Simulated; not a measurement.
System: 1T (CdI2-type) PtSe2. Method: LDA (PAW).

Rigid layers of the crystal as relaxed at this level are moved apart:

```
run   k mesh  layer repeat (Å)  energy against free layers (meV/Å²)  gap on the mesh (eV)
---  -------  ----------------  -----------------------------------  --------------------
1    12×12×8              4.78                               -25.05                 0.000
2    12×12×8              4.93                               -23.97                 0.000
3    12×12×8              5.08                               -21.88                 0.000
4    12×12×6              5.28                               -18.72                 0.000
5    12×12×6              5.58                               -14.30                 0.197
6    12×12×6              6.08                                -8.45                 0.518
7    12×12×6              7.08                                -2.28                 0.977
8    12×12×4              9.08                                -0.02                 1.279
```

The lowest energy of these points lies at a layer repeat of 4.78 Å, the shortest one run, so the scan alone doesn't bracket the minimum.

Spin–orbit coupling is not included.

Note: LDA has no dispersion term either, though it tends to give short spacings of layers, chains or molecules.
